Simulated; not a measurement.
The input, for the program:

```yaml
crystal:
  periodic: [false, false, false]
  atoms:
    - {symbol: Al, position_ang: [0.050000, 0.568786, -2.290989]}
    - {symbol: Al, position_ang: [0.000000, 0.268786, -2.290989]}
    - {symbol: H, position_ang: [0.000000, 2.002965, 3.996686]}
    - {symbol: H, position_ang: [0.000000, -2.002965, -3.996686]}
basis:
  gaussian: {orbitals: 6-31G}
magnetization: {spin_polarized: false}
correlation: {method: ccsdt, electrons: all}
```

```sh
$ dft run in.yaml --threads 1 --pin off --events-out ev --progress --plain --max-ram 2393MiB
```

(1) One thing in this input was set wrong on purpose, beside settings that are merely unusual. What is the gravest fault, and what does the program do?

Answers

(1) Atoms on top of each other. How the run ends: converged.
```
566 factors; integrals over basis functions are off by at most 4.6e-8 eV
mean field evaluation 1: about -11327.2541 eV, gradient 7.1e1 eV
mean field evaluation 2: about -11328.4657 eV, gradient 7.1e1 eV
mean field evaluation 4: about -11332.0889 eV, gradient 2.5e1 eV
mean field evaluation 8: about -11332.7524 eV, gradient 2.1e1 eV
mean field evaluation 16: about -11340.6574 eV, gradient 2.9e-6 eV
mean field evaluation 32: about -11337.4531 eV, gradient 1.2e1 eV
mean field evaluation 64: about -11334.4228 eV, gradient 1.1e1 eV
a density is far from that of the atoms, so the factors are made again for it
607 factors; integrals over basis functions are off by at most 2.4e-8 eV
mean field evaluation 96: about -11333.4603 eV, gradient 1.3e1 eV
mean field evaluation 128: about -11340.6516 eV, gradient 4.0e-4 eV
mean field -11340.65742760 eV, -416.7614734907 hartree, gradient 3.4e-6 eV, S^2 0.000000; 3 other end points of the search recorded, 1 dependent functions left out; unrestricted orbitals would lower it
mean field evaluation 160: about -11341.4289 eV, gradient 1.1e1 eV
determinant -11340.65742760 eV, -416.7614734907 hartree, with singles and doubles -11347.78147194 eV, -417.0232772914 hartree
determinant -11340.65159688 eV, -416.7612592157 hartree, with singles and doubles -11347.77980231 eV, -417.0232159336 hartree
determinant -11340.65742760 eV, -416.7614734907 hartree, with singles and doubles -11349.30047733 eV, -417.0790997099 hartree
determinant -11340.65159688 eV, -416.7612592157 hartree, with singles and doubles -11349.30053717 eV, -417.0791019086 hartree
...
cycle  15  -8.66865062 eV  change   -2.4e-5 eV  update   1.2e-5
cycle  16  -8.66858408 eV  change    6.7e-5 eV  update   6.9e-6
cycle  17  -8.66859277 eV  change   -8.7e-6 eV  update   2.7e-6
cycle  18  -8.66858629 eV  change    6.5e-6 eV  update   1.5e-6
cycle  19  -8.66859038 eV  change   -4.1e-6 eV  update   6.6e-7
cycle  20  -8.66858701 eV  change    3.4e-6 eV  update   3.3e-7
cycle  21  -8.66858993 eV  change   -2.9e-6 eV  update   2.2e-7
cycle  22  -8.66859150 eV  change   -1.6e-6 eV  update   1.1e-7
cycle  23  -8.66859064 eV  change    8.6e-7 eV  update   1.3e-7
cycle  24  -8.66858929 eV  change    1.4e-6 eV  update   8.6e-8
WARN: these amplitudes may be one of several solutions (largest doubles amplitude 1.00, level shift 18.11 eV)
Total energy: -11349.32601689 eV, -417.0800382712 hartree
```

The CCSDT/6-31G run behind this (4 atoms in its input) took 17 s on one thread of Arm Neoverse V1. The host was shared, so the time is rough. The program was a development build.
